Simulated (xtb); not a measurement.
xtb input (GFN2-xTB):

```bash
xtb mol.xyz --gfn 2 --sp --chrg 0 --uhf 1
```
mol.xyz:
```
10

C      0.83746303     0.09481319    -0.96445335
C      2.06324952    -0.14829068    -0.16658330
C     -0.30755877     0.79786484    -0.41307968
H      0.69344615    -0.46401561    -1.88145465
H      1.94948445    -1.04538672     0.45855498
Cl    -1.31412795    -0.35650860     0.69872479
H      2.93376401    -0.31325886    -0.80354423
H      2.27462115     0.68230351     0.51113460
H     -0.04196665     1.61086036     0.25712555
H     -1.02809680     1.12381954    -1.15543980
```

End of the output:

```
 q only:       -0.049      -1.649       0.563       1.693       0.189      -0.513
  q+dip:       -0.149      -2.154       0.428       2.381       1.203      -0.279
   full:       -0.172      -1.564       0.621       1.788       0.364      -0.449

           -------------------------------------------------
          | TOTAL ENERGY              -13.956535168305 Eh   |
          | GRADIENT NORM               0.014390457219 Eh/α |
          | HOMO-LUMO GAP               4.449364919556 eV   |
           -------------------------------------------------

------------------------------------------------------------------------
------------------------------------------------------------------------
Note: The following floating-point exceptions are signalling: IEEE_UNDERFLOW_FLAG IEEE_DENORMAL
normal termination of xtb
 total:
 SCF:
```
